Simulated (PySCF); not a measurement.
Compound: 1-isocyanoprop-2-yne, C4H3N.
Numbering: `[C-:1]#[N+:2][CH2:3][C:4]#[CH:5]` (hydrogens: H6, H7 on C3; H8 on C5)

Computed with PySCF at PBE0/pcSseg-1 and CAM-B3LYP/def2-SVPD, non-relativistic, on one gas-phase PBE0-D3(BJ)/def2-SVP geometry that isn't relaxed in the solvent. The solvent is an IEF-PCM continuum (Bondi radii, 1.10 Å for H, scaled by 1.2). Only the electrostatic response of the medium enters.

Gas phase at PBE0/pcSseg-1: HOMO -8.45 eV, LUMO 0.07 eV, dipole 3.54 D.

**Question.** What does the continuum do to the energy, the frontier levels and the dipole at PBE0/pcSseg-1 in chloroform and tetrahydrofuran?

**Answer.** 
| solvent | ε | E(solvent) − E(gas) (kcal/mol) | polarisation term (kcal/mol) | distortion of the solute (kcal/mol) | HOMO (eV) | LUMO (eV) | dipole (D) |
| --- | --- | --- | --- | --- | --- | --- | --- |
| chloroform | 4.711 | -4.82 | -5.44 | 0.62 | -8.30 | 0.13 | 4.15 |
| tetrahydrofuran | 7.426 | -5.53 | -6.35 | 0.82 | -8.28 | 0.13 | 4.24 |

The first energy column is the sum of the next two and covers electrostatics alone. From chloroform to tetrahydrofuran the lowering changes by a factor 1.15, Onsager's factor (ε − 1)/(2ε + 1) by 1.14 and ε itself by 1.6.

**Question.** Which radius a makes the point-dipole formula ΔE = −[(ε − 1)/(2ε + 1)]·μ²/a³ give the value in tetrahydrofuran, with the gas-phase dipole?

**Answer.** μ = 1.392 au and |ΔE| = 0.00881 Eh give a = 2.36 Å; the farthest nucleus lies 3.07 Å from the centroid of the nuclei, so such a sphere wouldn't even hold the nuclei. The formula assumes a rigid point dipole at the centre of a sphere.

**Question.** Which Hirshfeld charges (PBE0/pcSseg-1) respond most in chloroform (means over atoms taken as equivalent)?

**Answer.** 
```json
{"atoms": "C1", "environment": "isocyanide carbon", "gas (e)": "-0.089", "solvent (e)": "-0.125", "change": "-0.036"}
{"atoms": "H6/H7", "environment": "methylene hydrogen", "gas (e)": "+0.078", "solvent (e)": "+0.090", "change": "+0.012"}
{"atoms": "N2", "environment": "isocyanide nitrogen", "gas (e)": "-0.064", "solvent (e)": "-0.053", "change": "+0.011"}
{"atoms": "H8", "environment": "alkyne hydrogen", "gas (e)": "+0.104", "solvent (e)": "+0.112", "change": "+0.008"}
{"atoms": "C5", "environment": "terminal alkyne carbon", "gas (e)": "-0.095", "solvent (e)": "-0.101", "change": "-0.006"}
{"atoms": "C4", "environment": "alkyne carbon", "gas (e)": "-0.043", "solvent (e)": "-0.049", "change": "-0.006"}
{"atoms": "C3", "environment": "sp3 carbon bound to nitrogen", "gas (e)": "+0.030", "solvent (e)": "+0.035", "change": "+0.005"}
```

Gas phase at CAM-B3LYP/def2-SVPD: HOMO -9.85 eV, LUMO 0.90 eV, dipole 3.62 D.

**Question.** What does the continuum do to the energy, the frontier levels and the dipole at CAM-B3LYP/def2-SVPD in chloroform and tetrahydrofuran?

**Answer.** 
```csv
solvent,ε,E(solvent) − E(gas) (kcal/mol),polarisation term (kcal/mol),distortion of the solute (kcal/mol),HOMO (eV),LUMO (eV),dipole (D)
chloroform,4.711,-4.88,-5.56,0.68,-9.67,1.12,4.28
tetrahydrofuran,7.426,-5.60,-6.50,0.90,-9.65,1.14,4.38
```

The atom shares or the degeneracy of the LUMO differ from the gas phase in chloroform and tetrahydrofuran, so that column needn't follow one orbital.

**Question.** How does the static polarisability (CAM-B3LYP/def2-SVPD, frozen core, with the continuum's full static response) change?

**Answer.** 
```tsv
medium	isotropic (au)	principal values (au)	⟨r²⟩ of the electrons (bohr²)
gas	49.6	36.2, 45.4, 67.2	434.2
chloroform	59.4	43.6, 55.2, 79.6	434.9
tetrahydrofuran	61.1	45.1, 56.9, 81.3	435.0
```

The isotropic value in tetrahydrofuran is 1.23 times the gas-phase one; no cavity-field correction is applied. ⟨r²⟩ is taken about the centre of nuclear charge.

The run took 5.7 s of wall time on one thread of an Intel Xeon Platinum 8259CL at 2.50 GHz, on a shared host, and the process peaked at 0.48 GiB of memory. This is the whole shielding run at PBE0/pcSseg-1 in tetrahydrofuran, SCF included.
